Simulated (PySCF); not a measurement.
Molecule: SMILES C=C[N+]#[C-], C3H3N.

Mapped SMILES: `[C-:1]#[N+:2][CH:3]=[CH2:4]`. Hydrogens are named by the atom that carries them. Ha(C4) is cis to N2; Hb(C4) is trans to N2.

Geometry PBE0-D3(BJ)/def2-SVP throughout; GIAO in PySCF, gas phase, one conformer, non-relativistic; equivalent atoms averaged; basis pcSseg-2.

For orientation, LDA gives these shifts δ (against TMS, NH3 at the same level): C1 201.2, C3 132.2, C4 136.3, N2 222.6, H(C3) 6.15, Ha(C4) 5.89, Hb(C4) 5.60 ppm.

A run gave: C1 196.6, C3 130.2, C4 131.4, N2 204.7, H(C3) 6.08, Ha(C4) 5.80, Hb(C4) 5.50 ppm (shifts δ (against TMS, NH3 at the same level)).

Which functional was used in that run?
A. LC-wPBE
B. BP86
C. B97-D
D. HF
E. PBE0

## Answers

E. C1 tells them apart best: PBE0 gives 196.6, B97-D gives 183.6, BP86 gives 190.0, HF gives 203.4, LC-wPBE gives 205.7 ppm.

Cost: 6 timed runs behind this (inputs of 7 atoms) took 3.9 to 18 s of wall time each (median 12 s), on one thread of Arm Neoverse V1 or Intel Xeon Platinum 8488C. The hosts were shared with other jobs.
